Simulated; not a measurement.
One molecule, several partners

H₂S beside different partners, each pair relaxed from a docking trial to one local arrangement, named by its closest contact against the van der Waals radii; a more strongly bound one may exist. Pairs that react, share a proton or have a doubtful reference are left out. Counterpoise interaction energies from the frozen fragments; negative means bound. Gas-phase electronic energies, without zero-point energy, by CCSD(T) at an estimated basis limit (MP2 extrapolated from triple and quadruple zeta, plus CCSD(T) − MP2 in triple zeta); the program, def2-TZVPPD and QZVPPD, frozen cores, on PBE0-D4/def2-TZVP structures. Extrapolation: Hartree–Fock as exp(−7.88 √X), correlation as X^−2.97.

| partner | closest contact, atom of H₂S first (Å) | Hartree–Fock limit (kcal/mol) | interaction energy (kcal/mol) |
| --- | --- | --- | --- |
| SiH₃F (SMILES [SiH3]F) | S···Si 3.74 | 0.17 | -1.97 |
| CS₂ | H···S 3.14 | 0.91 | -1.56 |
| HF | S···H 2.22 | -3.00 | ? |
| NH₃ | H···N 2.11 | -0.82 | -3.39 |
| HCl | S···H 2.35 | -0.41 | -3.26 |
| CH₃F (SMILES CF) | H···F 2.29 | -0.39 | -2.19 |

**Question.** What is the interaction energy with HF? (Judge from chemistry; the value comes from the calculation.)

**Answer.** Computed: -5.10 kcal/mol. It counts from the two fragments frozen as in the pair.

T1 diagnostic: at most 0.020.

For scale, one of the runs: CCSD(T)/def2-TZVPPD, 224 basis functions, launched by `dft run in.yaml --threads 4 --pin off --events-out ev --progress --plain --max-ram 9574MiB`. The run took 33 s on 4 CPU threads of an AMD EPYC 7R43 (shared host), with 3.4 GiB of host memory at its peak.
